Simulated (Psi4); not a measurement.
# C2H4Si (ethynylsilane), step by step, part 2 of 2

Psi4 1.11. Earlier steps stand in the parts before.

### Step 4. The doublet cation: a geometry optimisation at UB3LYP-D4/cc-pVTZ (density fitting) (run 3)

The input, calc.in:

```
memory 1600 MB

molecule m {
  1 2
  C     -0.581614    -1.874286     0.172489
  C     -0.219685    -0.730379     0.062774
  Si     0.330549     1.006720    -0.104042
  H     -0.900852    -2.882934     0.269253
  H     -0.091936     1.532384    -1.422646
  H     -0.278737     1.821662     0.972144
  H      1.806406     1.068042     0.003684
  symmetry c1
}

set globals {
  reference uks
}

opt('b3lyp-d4/cc-pVTZ')
```

Launch:

```
psi4 calc.in calc.out -n 1
```

calc.out:

```text
Psi4 1.11 release

gradient() will perform analytic gradient computation.

   => Loading Basis Set <=

    Name: CC-PVTZ
    Role: ORBITAL
    Keyword: BASIS

   => B3LYP-D4(BJ,EEQ)ATM: Empirical Dispersion <=

        a1 =       0.408680
        a2 =       4.538071
       alp =      16.000000
        s6 =       1.000000
        s8 =       2.029294
        s9 =       1.000000
        ga =       3.000000
        gc =       2.000000
        wf =       6.000000

         ---------------------------------------------------------
                                   SCF
                              UKS Reference
                        1 Threads,   1525 MiB Core
         ---------------------------------------------------------

  ==> Geometry <==

    Molecular point group: c1
    Full point group: C1

    Geometry (in Angstrom), charge = 1, multiplicity = 2:

       Center              X                  Y                   Z               Mass
    ------------   -----------------  -----------------  -----------------  -----------------
         C           -0.584671114291    -1.846792706941     0.177248547985    12.000000000000
         C           -0.222742114291    -0.702885706941     0.067533547985    12.000000000000
         SI           0.327491885709     1.034213293059    -0.099282452015    27.976926534650
         H           -0.903909114291    -2.855440706941     0.274012547985     1.007825032230
         H           -0.094993114291     1.559877293059    -1.417886452015     1.007825032230
         H           -0.281794114291     1.849155293059     0.976903547985     1.007825032230
         H            1.803348885709     1.095535293059     0.008443547985     1.007825032230

  Running in c1 symmetry.

  Rotational constants: A =      2.85748  B =      0.16083  C =      0.16083 [cm^-1]
  Rotational constants: A =  85665.08277  B =   4821.62141  C =   4821.61769 [MHz]
  Nuclear repulsion =   82.970141699199786

  Charge       = 1
  Multiplicity = 2
  Electrons    = 29
  Nalpha       = 15
  Nbeta        = 14

  ==> Algorithm <==

  SCF Algorithm Type is DF.
  DIIS enabled.
  MOM disabled.
  Fractional occupation disabled.
  Guess Type is SAD.
  Energy threshold   = 1.00e-08
  Density threshold  = 1.00e-08
  Integral threshold = 1.00e-12

  ==> Primary Basis <==

  Basis Set: CC-PVTZ
    Blend: CC-PVTZ
    Number of shells: 56
    Number of basis functions: 150
    Number of Cartesian functions: 169
    Spherical Harmonics?: true
    Max angular momentum: 3

  ==> DFT Potential <==

   => LibXC <=

    Version 7.1.2

   => Composite Functional: B3LYP-D4BJEEQATM <=

    B3LYP-d4bjeeqatm Hyb-GGA Exchange-Correlation Functional

    Deriv               =              1
    GGA                 =           TRUE
    Meta                =          FALSE

    Exchange Hybrid     =           TRUE
    MP2 Hybrid          =          FALSE

   => Exchange Functionals <=

    0.0800   Slater exchange
    0.7200         Becke 88

   => Exact (HF) Exchange <=

    0.2000               HF

   => Correlation Functionals <=

    0.1900   Vosko, Wilk & Nusair (VWN5_RPA)
    0.8100   Lee, Yang & Parr

   => LibXC Density Thresholds  <==

    XC_HYB_GGA_XC_B3LYP:  1.00E-15

   => Molecular Quadrature <=

    Radial Scheme          =       TREUTLER
    Pruning Scheme         =           NONE
    Nuclear Scheme         =       TREUTLER

    Blocking Scheme        =         OCTREE
    BS radius alpha        =              1
    Pruning alpha          =              1
    Radial Points          =             75
    Spherical Points       =            302
    Total Points           =         152132
    Total Blocks           =           1199
    Max Points             =            256
    Max Functions          =            150
    Weights Tolerance      =       1.00E-15

   => Loading Basis Set <=

    Name: (CC-PVTZ AUX)
    Role: JKFIT
    Keyword: DF_BASIS_SCF

  ==> Integral Setup <==

  DFHelper Memory: AOs need 0.071 GiB; user supplied 0.588 GiB.
  SCF_SUBTYPE=INCORE selected. In-core MEM_DF algorithm will be used.
  Using in-core AOs.

  ==> MemDFJK: Density-Fitted J/K Matrices <==

    J tasked:                   Yes
    K tasked:                   Yes
    wK tasked:                   No
    Memory [MiB]:               602
    Algorithm:                 Core
    Schwarz Cutoff:           1E-12
    Mask sparsity (%):       2.7644
    Fitting Condition:        1E-10

   => Auxiliary Basis Set <=

  Basis Set: (CC-PVTZ AUX)
    Blend: CC-PVTZ-JKFIT
    Number of shells: 127
    Number of basis functions: 399
    Number of Cartesian functions: 477
    Spherical Harmonics?: true
    Max angular momentum: 4

  Cached 100.0% of DFT collocation blocks in 0.530 [GiB].

  Minimum eigenvalue in the overlap matrix is 9.2383282117E-05.
  Reciprocal condition number of the overlap matrix is 1.6691481051E-05.
    Using symmetric orthogonalization.

  ==> Pre-Iterations <==

  SCF Guess: Superposition of Atomic Densities via on-the-fly atomic UHF (no occupation information).

   -------------------------
    Irrep   Nso     Nmo
   -------------------------
     A        150     150
   -------------------------
    Total     150     150
   -------------------------

  ==> Iterations <==

                           Total Energy        Delta E     RMS |[F,P]|

[... 6 lines left out ...]
   @DF-UKS iter   6:  -367.71938599930326   -1.85198e-03   1.73440e-04 ADIIS/DIIS
[... 12 lines left out ...]
   @DF-UKS iter  19:  -367.71995679988925   -2.47123e-08   3.77267e-07 DIIS
[... 12 lines left out ...]
   @DF-UKS iter  32:  -367.71995242846481   -2.26549e-09   2.88615e-08 DIIS
[... 66 lines left out ...]
    DFT Exchange-Correlation Energy =     -26.5506589703240117
[... 309 lines left out ...]
                           Total Energy        Delta E     RMS |[F,P]|
[... 13 lines left out ...]
   @DF-UKS iter  12:  -367.72564876889584   -2.61480e-11   7.17946e-09 DIIS
[... 30 lines left out ...]
    Empirical Dispersion Energy =          -0.0050968788568045
[... 248 lines left out ...]
   @DF-UKS iter   0:  -367.72449057623191   -3.67724e+02   4.01605e-04
[... 20 lines left out ...]
   @Spin Contamination Metric:   4.122000297E-03
[... 22 lines left out ...]
    Total Energy =                       -367.7264459984915561
[... 242 lines left out ...]
   @DF-UKS iter   2:  -367.72650318256763    5.10413e-06   2.84152e-05 DIIS
[... 20 lines left out ...]
   @Spin Contamination Metric:   3.952274655E-03
[... 22 lines left out ...]
    Total Energy =                       -367.7265136466334070
[... 242 lines left out ...]
   @DF-UKS iter   2:  -367.72652746838065    1.45448e-06   1.64701e-05 DIIS
[... 20 lines left out ...]
   @Spin Contamination Metric:   3.859187267E-03
[... 22 lines left out ...]
    Total Energy =                       -367.7265307980014200
[... 231 lines left out ...]
   @DF-UKS iter   2:  -367.72653842811729   -2.31502e-07   1.67795e-06 DIIS
[... 20 lines left out ...]
   @S^2 Expected:                7.500000000E-01
[... 45 lines left out ...]
 Dipole X            :         -0.5326958            0.1887017           -0.3439942
[... 219 lines left out ...]
   @DF-UKS iter   3:  -367.72654252572727   -1.05857e-07   1.63507e-06 DIIS
[... 20 lines left out ...]
   @S^2 Expected:                7.500000000E-01
[... 45 lines left out ...]
 Dipole X            :         -0.5291637            0.1789352           -0.3502284
[... 208 lines left out ...]
   @DF-UKS iter   3:  -367.72654559916651   -3.73280e-07   8.08208e-07 DIIS
[... 20 lines left out ...]
   @S^2 Observed:                7.538352205E-01
[... 45 lines left out ...]
 Dipole Y            :         -2.1367590            1.2946804           -0.8420785
[... 208 lines left out ...]
   @DF-UKS iter   4:  -367.72654469680140   -1.29788e-06   2.96764e-06 DIIS
[... 20 lines left out ...]
   @Spin Contamination Metric:   3.894863987E-03
[... 22 lines left out ...]
    Total Energy =                       -367.7265601277713358
[... 196 lines left out ...]
   @DF-UKS iter   2:  -367.70631347064261    4.08602e-09   8.86264e-07 DIIS
[... 27 lines left out ...]
  @DF-UKS Final Energy:  -367.70631348372592
[... 134 lines left out ...]
	Measures of convergence in internal coordinates in au.
[... 112 lines left out ...]
  Energy and wave function converged.
[... 30 lines left out ...]
    VV10 Nonlocal Energy =                  0.0000000000000000
[... 231 lines left out ...]
   @DF-UKS iter   1:  -367.70629787372616   -7.62338e-05   6.22626e-07 DIIS
[... 21 lines left out ...]
    Final Occupation by Irrep:
[... 139 lines left out ...]
	                                 ==> Convergence Check <==
[... 113 lines left out ...]
   @DF-UKS iter   7:  -367.70629012067297   -8.86757e-12   5.57194e-09 DIIS
[... 30 lines left out ...]
    Empirical Dispersion Energy =          -0.0052072566151604
[... 231 lines left out ...]
   @DF-UKS iter   0:  -367.70620640293600   -3.67706e+02   1.13719e-05
[... 20 lines left out ...]
   @S   Observed:                5.000000000E-01
[... 89 lines left out ...]
    Weights Tolerance      =       1.00E-15
[... 164 lines left out ...]
   @DF-UKS iter   6:  -367.70627467115276   -4.77485e-11   1.30565e-08 DIIS
[... 30 lines left out ...]
    DFT Exchange-Correlation Energy =     -26.5159729137258751
[... 230 lines left out ...]
                           Total Energy        Delta E     RMS |[F,P]|
[... 21 lines left out ...]
   @S   Expected:                5.000000000E-01
[... 81 lines left out ...]
 Dipole Z            :          0.4552204           -0.3699460            0.0852744
[... 2 lines left out ...]
 ------------------------------------------------------------------------------------

	total time  =         12 seconds =       0.20 minutes

         ------------------------------------------------------------
                                   SCF GRAD
         ------------------------------------------------------------

  ==> Geometry <==

    Molecular point group: c1
    Full point group: C1

    Geometry (in Angstrom), charge = 1, multiplicity = 2:

       Center              X                  Y                   Z               Mass
    ------------   -----------------  -----------------  -----------------  -----------------
         C           -0.554112148866    -1.795768105541     0.015238825023    12.000000000000
         C            0.145437541604    -0.790295339483     0.157732410559    12.000000000000
         SI           0.183961090636     1.053418123916    -0.060026316081    27.976926534650
         H           -1.142583500748    -2.680171388530     0.168958625943     1.007825032230
         H           -0.328789816545     1.379857116007    -1.451422699155     1.007825032230
         H           -0.436189449400     1.914804152901     0.953610308474     1.007825032230
         H            1.666875521324     0.934747166995    -0.064372221097     1.007825032230

  Nuclear repulsion =   82.859668262982495

   => Molecular Quadrature <=

    Radial Scheme          =       TREUTLER
    Pruning Scheme         =           NONE
    Nuclear Scheme         =       TREUTLER

    Blocking Scheme        =         OCTREE
    BS radius alpha        =              1
    Pruning alpha          =              1
    Radial Points          =             75
    Spherical Points       =            302
    Total Points           =         152240
    Total Blocks           =           1208
    Max Points             =            256
    Max Functions          =            150
    Weights Tolerance      =       1.00E-15

  -Total Gradient:
     Atom            X                  Y                   Z
    ------   -----------------  -----------------  -----------------
       1       -0.008560794037     0.020594511724    -0.013121284001
       2        0.022966310719    -0.020836940810     0.004127492048
       3        0.007695189281    -0.005182672400     0.021471390456
       4        0.002988567619     0.000722598403     0.006632591045
       5       -0.006964226782     0.006095713982    -0.011085324324
       6       -0.002978981467     0.005525563441    -0.008203834890
       7       -0.015178628806    -0.006941837082     0.000186100953

	total time  =          6 seconds =       0.10 minutes

    			-----------------------------------------

    			 OPTKING 3.0: for geometry optimizations

    			        with contributions from

    			-----------------------------------------

	                            ===> Fragment 1 <==

	 Z (Atomic Numbers)          Masses                          Geom
	       6.000000            12.000000         -1.04712020 -3.39350990  0.02879721
	       6.000000            12.000000          0.27483712 -1.49344175  0.29807106
	      14.000000            27.976927          0.34763608  1.99067175 -0.11343330
	       1.000000             1.007825         -2.15916989 -5.06478989  0.31928553
	       1.000000             1.007825         -0.62132271  2.60755204 -2.74279139
	       1.000000             1.007825         -0.82427860  3.61845543  1.80206231
	       1.000000             1.007825          3.14993822  1.76641614 -0.12164587

	 - Coordinate -           - BOHR/RAD -       - ANG/DEG -
	 R(1,2)           =         2.330309           1.233146
	 R(1,4)           =         2.028353           1.073358
	 R(2,3)           =         3.509086           1.856928
[... 12 lines of this table left out ...]
	 B(6,3,7)         =         2.060121         118.036265

	        --- Internal Coordinate Step in ANG or DEG, aJ/ANG or AJ/DEG ---
	-------------------------------------------------------------------------------
	           Coordinate      Previous         Force          Change          New
	           ----------      --------        ------          ------        ------
	               R(1,2)       1.23315        0.11123       -0.00001       1.23314
	               R(1,4)       1.07336        0.01081       -0.00000       1.07336
	               R(2,3)       1.85693        0.00919        0.00000       1.85693
[... 12 lines of this table left out ...]
	             B(6,3,7)     118.03627       -0.00058       -0.00009     118.03617
	-------------------------------------------------------------------------------

	                                 ==> Convergence Check <==

	Measures of convergence in internal coordinates in au.

	Criteria marked as inactive (o), active & met (*), and active & unmet ( ).

	----------------------------------------------------------------------------------------------
	   Step    Total Energy     Delta E     Max Force     RMS Force      Max Disp      RMS Disp
	----------------------------------------------------------------------------------------------
	  Convergence Criteria     1.00e-06 *    3.00e-04 *             o    1.20e-03 *             o
	----------------------------------------------------------------------------------------------
	    50    -367.70626698    7.69e-06      3.41e-02      1.33e-02 o    9.99e-04 *    2.50e-04 o  ~
	----------------------------------------------------------------------------------------------

Next Geometry in Ang
	Fragment 1 (Ang)

	    C  -0.5541427170  -1.7957996958   0.0152376814
	    C   0.1456837399  -0.7904300939   0.1570156679
	   Si   0.1839814994   1.0533681167  -0.0600961850
	    H  -1.1427482701  -2.6800044408   0.1695693042
	    H  -0.3287598962   1.3802376130  -1.4513999333
	    H  -0.4363263855   1.9143214249   0.9538122477
	    H   1.6669112675   0.9348988021  -0.0644198493

    Structure for next step:
    Molecular point group: c1
    Full point group: C1

    Geometry (in Angstrom), charge = 1, multiplicity = 2:

    C           -0.554194863780    -1.795742969515     0.015412217034
    C            0.145631593063    -0.790373367597     0.157190203584
    SI           0.183929352582     1.053424843011    -0.059921649311
    H           -1.142800416866    -2.679947714564     0.169743839890
    H           -0.328812042966     1.380294339305    -1.451225397626
    H           -0.436378532296     1.914378151175     0.953986783343
    H            1.666859120654     0.934955528426    -0.064245313595

PsiException: Could not converge geometry optimization in 50 iterations.

psi4.driver.p4util.exceptions.OptimizationConvergenceError: Could not converge geometry optimization in 50 iterations.

Printing out the relevant lines from the Psithon --> Python processed input file:
      H      1.806406     1.068042     0.003684
      symmetry c1
    ""","m")
    core.IO.set_default_namespace("m")
    core.set_global_option("REFERENCE", "uks")
--> opt('b3lyp-d4/cc-pVTZ')

!-------------------------------------------------------------!
!                                                             !
!  Could not converge geometry optimization in 50 iterations. !
!                                                             !
!-------------------------------------------------------------!

    Psi4 run time: 0:20:32.03

[set-up sections that repeat, and orbital energies of the middle runs, are left out above]
```

It took 21 min on 1 thread of Intel Xeon Platinum 8259CL at 2.50GHz (Skylake/Cascade Lake), shared host; peak memory 1 GiB.

No converged result was reached.

### Step 5. What came out

The summary covers parts 1 to 2.

| quantity | value |
| --- | --- |
| run 1, B3LYP-D4/cc-pVTZ: total energy at the end | -368.11094 Eh |
| run 1, B3LYP-D4/cc-pVTZ: dipole moment | 0.37 D |
| run 1, B3LYP-D4/cc-pVTZ: HOMO energy | -8.05 eV |
| run 1, B3LYP-D4/cc-pVTZ: LUMO energy | -0.22 eV |
| run 1, B3LYP-D4/cc-pVTZ: HOMO–LUMO gap | 7.83 eV |
| run 1, B3LYP-D4/cc-pVTZ: dispersion energy | -16.89 kJ/mol |
| doublet cation, run 2: total energy | -367.71996 Eh |
| doublet cation, run 2: HOMO energy (highest over α and β) | -14.80 eV |
| doublet cation, run 2: LUMO energy (lowest over α and β) | -13.12 eV |
| doublet cation, run 2: dispersion energy | -13.43 kJ/mol |
| doublet cation, run 2: ⟨S²⟩ | 0.755 |
| doublet cation, run 3 | no result (not converged) |

The optimisation (run 1, B3LYP-D4/cc-pVTZ) took 2 steps and changed the energy by -0.001 eV. 1 of the 3 runs did not end normally.
